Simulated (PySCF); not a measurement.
# C₅H₇F: core binding energies at several levels of theory

How much do the core binding energies of C₅H₇F (`C=C=C(C)CF`) depend on the level of theory, and what does each level cost?

Programs: PySCF 2.14.0, with density-fitted response routines of our own. Each step states its level of theory. These are calculated values for one molecule in the gas phase, unless marked as measured. Atoms count from 0, in the outputs and in this text.

### 1 The molecule as given

13 atoms, charge 0, multiplicity 1; geometry from: GFN2-xTB. The atoms were then displaced at random by about 0.01 Å, so the start is not that level's minimum.

Bonds of the start (Å): C0–C1 1.32, C1–C2 1.31, C2–C3 1.46, C2–C4 1.50, C4–F5 1.39, C0–H6 1.07, C0–H7 1.09, C3–H8 1.13, C3–H9 1.10, C3–H10 1.07, C4–H11 1.11, C4–H12 1.12.

### 2 Optimising the geometry at PBE0-D3(BJ)/def2-SVP

Job settings and geometry (Å):

```
{"job": {"xc": "PBE0", "basis": "def2-SVP", "d3": "d3bj", "grid": 1, "shake": 0.01, "kind": "geom"}, "charge": 0, "multiplicity": 1}
C      2.396590    -0.322130    -0.281190
C      1.093920    -0.150730    -0.143680
C     -0.205910     0.004200    -0.020860
C     -1.129730    -1.131630    -0.064810
C     -0.786560     1.362120     0.214370
F     -1.380110     1.433520     1.467830
H      3.032380    -0.488450     0.556960
H      2.866920    -0.234760    -1.257350
H     -1.762570    -1.134330     0.868720
H     -1.840100    -1.014580    -0.899010
H     -0.653600    -2.086890    -0.145920
H     -0.017980     2.156270     0.204270
H     -1.607450     1.590510    -0.509660
```

On the command line:

```sh
OMP_NUM_THREADS=1 python probes_run.py task.json out
```

One launch serves the whole session: the jobs run in the order shown.

Output:

```text
step   0  E = -293.97205749  max force = 0.037870
step   1  E = -293.97550054  max force = 0.006562
step   2  E = -293.97590246  max force = 0.006215
step   3  E = -293.97615372  max force = 0.003599
step   4  E = -293.97620368  max force = 0.000717
step   5  E = -293.97621480  max force = 0.000425
optimisation converged
```

Run time: 33 s. Hardware: 1 thread of Arm Neoverse V1, shared host; peak memory 0.51 GiB.

Relaxation path:

```tsv
step	energy from step 0 (eV)	largest force component (eV/Å)
0	0.0000	1.9474
1	-0.0937	0.3374
2	-0.1046	0.3196
3	-0.1115	0.1851
4	-0.1128	0.0369
5	-0.1131	0.0219
```

Close pairs (by a distance rule), those that changed most:

```tsv
bond	before (Å)	after (Å)	change (Å)
C2–C3	1.465	1.502	+0.038
C0–H6	1.065	1.096	+0.031
C3–H10	1.070	1.097	+0.027
C3–H8	1.128	1.101	-0.027
C0–C1	1.321	1.308	-0.013
C4–H12	1.118	1.106	-0.012
C4–F5	1.389	1.377	-0.012
C0–H7	1.087	1.096	+0.009
```

The end geometry stands in the next job.

```tsv
at the end point	value
point group (found at 0.08 Å tolerance)	C1
rotational constants (GHz, main isotopes)	6.050, 2.227, 1.772
dipole moment (D)	1.54
```

### 3 Core holes by ΔSCF: SCAN, X2C

Job settings and geometry (Å):

```
{"job": {"kind": "xps"}, "charge": 0, "multiplicity": 1}
C      2.404820    -0.131975    -0.298544
C      1.108566    -0.070889    -0.137957
C     -0.195336    -0.008694     0.009192
C     -1.092128    -1.212925    -0.046061
C     -0.863703     1.316719     0.243165
F     -1.625147     1.273434     1.389825
H      3.075983    -0.295246     0.552336
H      2.862338    -0.023066    -1.288230
H     -1.677644    -1.281671     0.883620
H     -1.810830    -1.122361    -0.877882
H     -0.520002    -2.140341    -0.176368
H     -0.121093     2.124419     0.333184
H     -1.543089     1.549705    -0.597763
```

Method: delta-SCF UKS SCAN, pcX-2 on the ionised atom, pcseg-1 elsewhere, spin-free X2C.

Output:

```text
ground state, core basis on atom 0 (C), 150 functions
  cycle   1  E = -294.44915356  |g| = 5.37e-01
  cycle   2  E = -294.40296647  |g| = 7.45e-01
  cycle   3  E = -294.51097508  |g| = 1.11e-01
  cycle   4  E = -294.51315658  |g| = 3.35e-02
  cycle   5  E = -294.51338037  |g| = 1.14e-02
  cycle   6  E = -294.51340498  |g| = 6.30e-03
  cycle   7  E = -294.51341518  |g| = 1.20e-03
  cycle   8  E = -294.51341628  |g| = 3.97e-04
  E(ground) = -294.51961766 Eh
hole in C 1s of atom 0
  cycle   1  E = -283.25615488  |g| = 1.50e+00
  cycle   2  E = -281.82065743  |g| = 2.12e+00
  cycle   3  E = -283.50818009  |g| = 7.80e-01
  cycle   4  E = -283.74848117  |g| = 4.28e-01
  cycle   5  E = -283.82694813  |g| = 1.47e-01
  cycle   6  E = -283.83477338  |g| = 5.72e-02
  cycle   7  E = -283.83620164  |g| = 1.83e-02
  cycle   8  E = -283.83635490  |g| = 7.60e-03
  cycle   9  E = -283.83641498  |g| = 3.66e-03
  cycle  10  E = -283.83644554  |g| = 2.88e-03
  cycle  11  E = -283.83647619  |g| = 1.75e-03
  cycle  12  E = -283.83649305  |g| = 1.16e-03
  cycle  13  E = -283.83650122  |g| = 8.68e-04
  cycle  14  E = -283.83650506  |g| = 4.20e-04
  E(ion) = -283.84256971 Eh   <S^2> = 0.7897   hole on atom = 1.000   binding energy = 290.537 eV
ground state, core basis on atom 1 (C), 150 functions
  cycle   1  E = -294.51505809  |g| = 6.19e-02
  cycle   2  E = -294.51438385  |g| = 5.87e-02
  cycle   3  E = -294.51488670  |g| = 3.84e-02
  cycle   4  E = -294.51526598  |g| = 6.02e-03
  cycle   5  E = -294.51527643  |g| = 9.62e-04
  cycle   6  E = -294.51527621  |g| = 2.79e-04
  E(ground) = -294.52258020 Eh
hole in C 1s of atom 1
  cycle   1  E = -283.24864205  |g| = 1.51e+00
  cycle   2  E = -281.92156991  |g| = 2.17e+00
  cycle   3  E = -283.71498091  |g| = 5.39e-01
  cycle   4  E = -283.79326067  |g| = 3.63e-01
  cycle   5  E = -283.83444930  |g| = 1.41e-01
  cycle   6  E = -283.84294018  |g| = 3.99e-02
  cycle   7  E = -283.84383718  |g| = 2.14e-02
  cycle   8  E = -283.84419726  |g| = 1.09e-02
  cycle   9  E = -283.84443468  |g| = 7.12e-03
  cycle  10  E = -283.84468129  |g| = 4.22e-03
  cycle  11  E = -283.84473607  |g| = 2.32e-03
  cycle  12  E = -283.84474662  |g| = 1.55e-03
  cycle  13  E = -283.84474893  |g| = 5.44e-04
  cycle  14  E = -283.84474909  |g| = 2.54e-04
  E(ion) = -283.85109929 Eh   <S^2> = 0.8817   hole on atom = 1.000   binding energy = 290.386 eV
ground state, core basis on atom 2 (C), 150 functions
  cycle   1  E = -294.51507645  |g| = 6.23e-02
  cycle   2  E = -294.51444557  |g| = 5.67e-02
  cycle   3  E = -294.51486594  |g| = 3.98e-02
  cycle   4  E = -294.51527524  |g| = 5.31e-03
  cycle   5  E = -294.51528338  |g| = 1.02e-03
  cycle   6  E = -294.51528425  |g| = 4.33e-04
  E(ground) = -294.52181959 Eh
hole in C 1s of atom 2
  cycle   1  E = -283.24576721  |g| = 1.52e+00
  cycle   2  E = -281.97372858  |g| = 2.16e+00
  cycle   3  E = -283.63852530  |g| = 6.00e-01
  cycle   4  E = -283.73697765  |g| = 4.01e-01
  cycle   5  E = -283.81998943  |g| = 1.33e-01
  cycle   6  E = -283.82726704  |g| = 4.39e-02
  cycle   7  E = -283.82836009  |g| = 1.18e-02
  cycle   8  E = -283.82847941  |g| = 6.51e-03
  cycle   9  E = -283.82854097  |g| = 4.51e-03
  cycle  10  E = -283.82858696  |g| = 3.55e-03
  cycle  11  E = -283.82863038  |g| = 2.53e-03
  cycle  12  E = -283.82867450  |g| = 1.70e-03
  cycle  13  E = -283.82869826  |g| = 9.16e-04
  cycle  14  E = -283.82870299  |g| = 5.29e-04
  cycle  15  E = -283.82870242  |g| = 3.23e-04
  E(ion) = -283.83490957 Eh   <S^2> = 0.8077   hole on atom = 1.000   binding energy = 290.806 eV
ground state, core basis on atom 3 (C), 150 functions
  cycle   1  E = -294.51109291  |g| = 5.76e-02
  cycle   2  E = -294.51101093  |g| = 2.49e-02
  cycle   3  E = -294.51093788  |g| = 2.97e-02
  cycle   4  E = -294.51115015  |g| = 7.53e-03
  cycle   5  E = -294.51116463  |g| = 5.28e-04
  cycle   6  E = -294.51116247  |g| = 2.03e-04
  E(ground) = -294.51710715 Eh
hole in C 1s of atom 3
  cycle   1  E = -283.26007015  |g| = 1.50e+00
  cycle   2  E = -282.45253486  |g| = 1.87e+00
  cycle   3  E = -283.68363489  |g| = 5.07e-01
  cycle   4  E = -283.71882523  |g| = 4.27e-01
  cycle   5  E = -283.82085838  |g| = 6.56e-02
  cycle   6  E = -283.82181832  |g| = 4.48e-02
  cycle   7  E = -283.82282159  |g| = 1.51e-02
  cycle   8  E = -283.82294015  |g| = 5.06e-03
  cycle   9  E = -283.82296102  |g| = 2.11e-03
  cycle  10  E = -283.82296967  |g| = 1.92e-03
  cycle  11  E = -283.82297972  |g| = 1.21e-03
  cycle  12  E = -283.82298802  |g| = 9.29e-04
  cycle  13  E = -283.82299468  |g| = 7.00e-04
  cycle  14  E = -283.82299901  |g| = 4.00e-04
  E(ion) = -283.82857437 Eh   <S^2> = 0.7730   hole on atom = 1.000   binding energy = 290.850 eV
ground state, core basis on atom 4 (C), 150 functions
  cycle   1  E = -294.51581351  |g| = 5.87e-02
  cycle   2  E = -294.51573523  |g| = 2.92e-02
  cycle   3  E = -294.51571581  |g| = 3.09e-02
  cycle   4  E = -294.51589613  |g| = 6.61e-03
  cycle   5  E = -294.51590907  |g| = 1.18e-03
  cycle   6  E = -294.51590927  |g| = 4.27e-04
  E(ground) = -294.52120934 Eh
hole in C 1s of atom 4
  cycle   1  E = -283.18940394  |g| = 1.50e+00
  cycle   2  E = -280.07544804  |g| = 2.59e+00
  cycle   3  E = -282.04291065  |g| = 1.93e+00
  cycle   4  E = -283.67856963  |g| = 3.98e-01
  cycle   5  E = -283.72102529  |g| = 2.71e-01
  cycle   6  E = -283.74298185  |g| = 7.74e-02
  cycle   7  E = -283.74531855  |g| = 4.25e-02
  cycle   8  E = -283.74623878  |g| = 1.07e-02
  cycle   9  E = -283.74629650  |g| = 6.38e-03
  cycle  10  E = -283.74631956  |g| = 3.87e-03
  cycle  11  E = -283.74633629  |g| = 1.48e-03
  cycle  12  E = -283.74634515  |g| = 1.07e-03
  cycle  13  E = -283.74635066  |g| = 8.64e-04
  cycle  14  E = -283.74635712  |g| = 6.38e-04
  cycle  15  E = -283.74636018  |g| = 3.17e-04
  E(ion) = -283.75248240 Eh   <S^2> = 0.7773   hole on atom = 1.000   binding energy = 293.032 eV
ground state, core basis on atom 5 (F), 150 functions
  cycle   1  E = -294.55767433  |g| = 1.18e-01
  cycle   2  E = -294.55732527  |g| = 6.21e-02
  cycle   3  E = -294.55732496  |g| = 6.33e-02
  cycle   4  E = -294.55787441  |g| = 5.76e-03
  cycle   5  E = -294.55788394  |g| = 1.15e-03
  cycle   6  E = -294.55788317  |g| = 3.08e-04
  E(ground) = -294.56555119 Eh
hole in F 1s of atom 5
  cycle   1  E = -268.22040317  |g| = 2.58e+00
  cycle   2  E = -267.30544883  |g| = 2.45e+00
  cycle   3  E = -268.60133735  |g| = 9.40e-01
  cycle   4  E = -268.97081267  |g| = 5.05e-01
  cycle   5  E = -269.09289057  |g| = 1.98e-01
  cycle   6  E = -269.11237547  |g| = 7.29e-02
  cycle   7  E = -269.11468501  |g| = 2.65e-02
  cycle   8  E = -269.11504717  |g| = 7.19e-03
  cycle   9  E = -269.11507591  |g| = 1.54e-03
  cycle  10  E = -269.11507660  |g| = 6.88e-04
  cycle  11  E = -269.11507803  |g| = 2.64e-04
  E(ion) = -269.12882376 Eh   <S^2> = 0.7579   hole on atom = 1.000   binding energy = 692.169 eV
```

It took 50 s on 1 thread of Arm Neoverse V1, shared host; peak memory 0.54 GiB.

Binding energies by hole, beside the orbital energy of the ground state; the difference holds orbital relaxation and, for a density functional, its self-interaction error:

```tsv
hole	stands for	environment	ΔSCF (eV)	−ε (eV)	⟨S²⟩
C1s on C0	C0	terminal carbon of a cumulated C=C=C unit	290.54	274.0	0.790
C1s on C1	C1	central carbon of an allene	290.39 (doubtful)	274.2	0.882
C1s on C2	C2	terminal carbon of a cumulated C=C=C unit	290.81	274.3	0.808
C1s on C3	C3	allylic methyl carbon	290.85	273.8	0.773
C1s on C4	C4	allylic sp3 CH2 bonded to F	293.03	275.9	0.777
F1s on F5	F5	fluorine on an sp3 carbon	692.17	666.3	0.758
```

Doubtful: the ion did not converge, its hole moved, or its ⟨S²⟩ is well above 0.75.

### 4 Core holes by ΔSCF: B3LYP, X2C

Same as in step 3 but for these lines:

```diff
@@ -1,2 +1,2 @@
-{"job": {"kind": "xps"}, "charge": 0, "multiplicity": 1}
+{"job": {"kind": "xps", "xc": "B3LYP"}, "charge": 0, "multiplicity": 1}
 C      2.404820    -0.131975    -0.298544
```

With the program's defaults for keys left out, this is: delta-SCF UKS B3LYP, pcX-2 on the ionised atom, pcseg-1 elsewhere, spin-free X2C.

Output:

```text
ground state, core basis on atom 0 (C), 150 functions
  cycle   1  E = -294.59908781  |g| = 4.94e-01
  cycle   2  E = -294.56760604  |g| = 6.73e-01
  cycle   3  E = -294.64884355  |g| = 7.92e-02
  cycle   4  E = -294.64998301  |g| = 3.25e-02
  cycle   5  E = -294.65022173  |g| = 1.21e-02
  cycle   6  E = -294.65025604  |g| = 3.39e-03
  cycle   7  E = -294.65025881  |g| = 5.53e-04
  cycle   8  E = -294.65026021  |g| = 1.35e-04
  E(ground) = -294.65053616 Eh
hole in C 1s of atom 0
  cycle   1  E = -283.39546767  |g| = 1.51e+00
  cycle   2  E = -282.62424398  |g| = 1.85e+00
  cycle   3  E = -283.84719251  |g| = 4.82e-01
  cycle   4  E = -283.90475660  |g| = 3.49e-01
  cycle   5  E = -283.96542557  |g| = 6.96e-02
  cycle   6  E = -283.96736500  |g| = 2.18e-02
  cycle   7  E = -283.96761019  |g| = 3.95e-03
  cycle   8  E = -283.96762301  |g| = 2.44e-03
  cycle   9  E = -283.96762867  |g| = 1.08e-03
  cycle  10  E = -283.96763091  |g| = 7.60e-04
  cycle  11  E = -283.96763174  |g| = 1.91e-04
  E(ion) = -283.96788467 Eh   <S^2> = 0.7658   hole on atom = 1.000   binding energy = 290.690 eV
ground state, core basis on atom 1 (C), 150 functions
  cycle   1  E = -294.65263638  |g| = 4.48e-02
  cycle   2  E = -294.65243463  |g| = 3.46e-02
  cycle   3  E = -294.65258768  |g| = 2.43e-02
  cycle   4  E = -294.65273361  |g| = 1.71e-03
  cycle   5  E = -294.65273431  |g| = 1.63e-04
  E(ground) = -294.65303364 Eh
hole in C 1s of atom 1
  cycle   1  E = -283.39025936  |g| = 1.52e+00
  cycle   2  E = -282.50007780  |g| = 1.99e+00
  cycle   3  E = -283.90896387  |g| = 3.85e-01
  cycle   4  E = -283.95971240  |g| = 1.83e-01
  cycle   5  E = -283.97324585  |g| = 5.52e-02
  cycle   6  E = -283.97463021  |g| = 1.78e-02
  cycle   7  E = -283.97484299  |g| = 5.11e-03
  cycle   8  E = -283.97491580  |g| = 3.24e-03
  cycle   9  E = -283.97494397  |g| = 2.40e-03
  cycle  10  E = -283.97495518  |g| = 8.73e-04
  cycle  11  E = -283.97495590  |g| = 3.63e-04
  E(ion) = -283.97522673 Eh   <S^2> = 0.7905   hole on atom = 1.000   binding energy = 290.558 eV
ground state, core basis on atom 2 (C), 150 functions
  cycle   1  E = -294.65168309  |g| = 4.47e-02
  cycle   2  E = -294.65148645  |g| = 3.42e-02
  cycle   3  E = -294.65162129  |g| = 2.46e-02
  cycle   4  E = -294.65177116  |g| = 2.75e-03
  cycle   5  E = -294.65177358  |g| = 2.54e-04
  E(ground) = -294.65202363 Eh
hole in C 1s of atom 2
  cycle   1  E = -283.38718847  |g| = 1.53e+00
  cycle   2  E = -282.41981694  |g| = 2.03e+00
  cycle   3  E = -283.85870976  |g| = 4.56e-01
  cycle   4  E = -283.91746948  |g| = 2.87e-01
  cycle   5  E = -283.95817491  |g| = 7.97e-02
  cycle   6  E = -283.96075863  |g| = 2.20e-02
  cycle   7  E = -283.96103251  |g| = 5.08e-03
  cycle   8  E = -283.96105362  |g| = 2.64e-03
  cycle   9  E = -283.96106381  |g| = 1.43e-03
  cycle  10  E = -283.96106751  |g| = 9.09e-04
  cycle  11  E = -283.96106902  |g| = 2.83e-04
  E(ion) = -283.96130406 Eh   <S^2> = 0.7692   hole on atom = 1.000   binding energy = 290.909 eV
ground state, core basis on atom 3 (C), 150 functions
  cycle   1  E = -294.64842833  |g| = 4.34e-02
  cycle   2  E = -294.64838930  |g| = 2.13e-02
  cycle   3  E = -294.64841657  |g| = 1.77e-02
  cycle   4  E = -294.64848602  |g| = 4.45e-03
  cycle   5  E = -294.64849083  |g| = 2.73e-04
  E(ground) = -294.64855459 Eh
hole in C 1s of atom 3
  cycle   1  E = -283.40150907  |g| = 1.51e+00
  cycle   2  E = -282.82229221  |g| = 1.76e+00
  cycle   3  E = -283.88843333  |g| = 3.67e-01
  cycle   4  E = -283.91162188  |g| = 2.88e-01
  cycle   5  E = -283.95519418  |g| = 3.41e-02
  cycle   6  E = -283.95561849  |g| = 1.69e-02
  cycle   7  E = -283.95576005  |g| = 5.55e-03
  cycle   8  E = -283.95577481  |g| = 1.57e-03
  cycle   9  E = -283.95577677  |g| = 7.34e-04
  cycle  10  E = -283.95577709  |g| = 5.18e-04
  cycle  11  E = -283.95577742  |g| = 1.09e-04
  E(ion) = -283.95591742 Eh   <S^2> = 0.7600   hole on atom = 1.000   binding energy = 290.961 eV
ground state, core basis on atom 4 (C), 150 functions
  cycle   1  E = -294.65231251  |g| = 4.63e-02
  cycle   2  E = -294.65221009  |g| = 3.44e-02
  cycle   3  E = -294.65236468  |g| = 1.88e-02
  cycle   4  E = -294.65242397  |g| = 4.11e-03
  cycle   5  E = -294.65242696  |g| = 6.97e-04
  cycle   6  E = -294.65242689  |g| = 1.66e-04
  E(ground) = -294.65255367 Eh
hole in C 1s of atom 4
  cycle   1  E = -283.32929449  |g| = 1.51e+00
  cycle   2  E = -281.25044947  |g| = 2.41e+00
  cycle   3  E = -283.62038078  |g| = 7.23e-01
  cycle   4  E = -283.82109116  |g| = 3.87e-01
  cycle   5  E = -283.87586636  |g| = 9.41e-02
  cycle   6  E = -283.87915205  |g| = 3.51e-02
  cycle   7  E = -283.87973391  |g| = 1.05e-02
  cycle   8  E = -283.87978053  |g| = 4.18e-03
  cycle   9  E = -283.87979607  |g| = 1.55e-03
  cycle  10  E = -283.87979885  |g| = 1.44e-03
  cycle  11  E = -283.87980107  |g| = 4.64e-04
  E(ion) = -283.87992358 Eh   <S^2> = 0.7613   hole on atom = 1.000   binding energy = 293.138 eV
ground state, core basis on atom 5 (F), 150 functions
  cycle   1  E = -294.70013573  |g| = 8.31e-02
  cycle   2  E = -294.69992441  |g| = 5.11e-02
  cycle   3  E = -294.70008036  |g| = 3.88e-02
  cycle   4  E = -294.70028709  |g| = 1.78e-03
  cycle   5  E = -294.70028796  |g| = 8.91e-04
  cycle   6  E = -294.70028695  |g| = 4.95e-05
  E(ground) = -294.70036021 Eh
hole in F 1s of atom 5
  cycle   1  E = -268.37166780  |g| = 2.60e+00
  cycle   2  E = -267.89386113  |g| = 2.34e+00
  cycle   3  E = -269.06391457  |g| = 6.40e-01
  cycle   4  E = -269.18321827  |g| = 4.08e-01
  cycle   5  E = -269.27006971  |g| = 9.73e-02
  cycle   6  E = -269.27401203  |g| = 4.27e-02
  cycle   7  E = -269.27485346  |g| = 4.63e-03
  cycle   8  E = -269.27485798  |g| = 3.74e-03
  cycle   9  E = -269.27486550  |g| = 5.56e-04
  cycle  10  E = -269.27486545  |g| = 2.13e-04
  E(ion) = -269.27479541 Eh   <S^2> = 0.7553   hole on atom = 1.000   binding energy = 691.865 eV
```

Run time: 52 s. Hardware: 1 thread of Arm Neoverse V1, shared host; peak memory 0.57 GiB.

The holes in one table. −ε is the ground-state orbital energy:

```tsv
hole	stands for	environment	ΔSCF (eV)	−ε (eV)	⟨S²⟩
C1s on C0	C0	terminal carbon of a cumulated C=C=C unit	290.69	277.3	0.766
C1s on C1	C1	central carbon of an allene	290.56	277.5	0.790
C1s on C2	C2	terminal carbon of a cumulated C=C=C unit	290.91	277.6	0.769
C1s on C3	C3	allylic methyl carbon	290.96	277.1	0.760
C1s on C4	C4	allylic sp3 CH2 bonded to F	293.14	279.2	0.761
F1s on F5	F5	fluorine on an sp3 carbon	691.86	671.7	0.755
```

(Part 1 of 4 ends here.)
